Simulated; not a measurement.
How the band gap of α-N2 moves with the method

No measured gap is used here.

```
level (code)                                value (eV)  cell (Å³/atom)
-----------------------------  -----------------------  --------------
LDA                           7.33 (indirect)           22.75
PBE                                      7.71           29.68
PBE-D4                                   7.44           23.22
B3LYP (VWN-RPA form)         10.05 (indirect)           22.75
Hartree–Fock                 19.34 (indirect)           37.90
G0W0@PBEsol           13.97 ± 0.02 (indirect)           22.75
```

Computed values are for a static lattice.  A ± on a computed value is a rough bar: the spread of its extrapolation, a floor set from checks against published values, or a statistical error. PBE, Hartree–Fock: for a layered or molecular solid the relaxed cell lies over 5 % above the published volume, where the minimum can be shallow. PBE, Hartree–Fock: the cell comes from a level without a dispersion term, which matters for the spacing of layers, chains or molecules. PBE-D4: the gap is read on the k mesh or supercell of the run alone and can be too large. G0W0@PBEsol: a quasiparticle level at a band edge is in doubt. Values are at the measured cell; PBE at the level's own relaxed cell; PBE-D4 at the level's own relaxed cell; Hartree–Fock at the level's own equilibrium cell. Cutoffs and k meshes differ between the levels. The program's density-functional and Hartree–Fock values are scalar-relativistic unless marked +SOC, with PAW data made under PBE.

The program is a code for electronic structure.
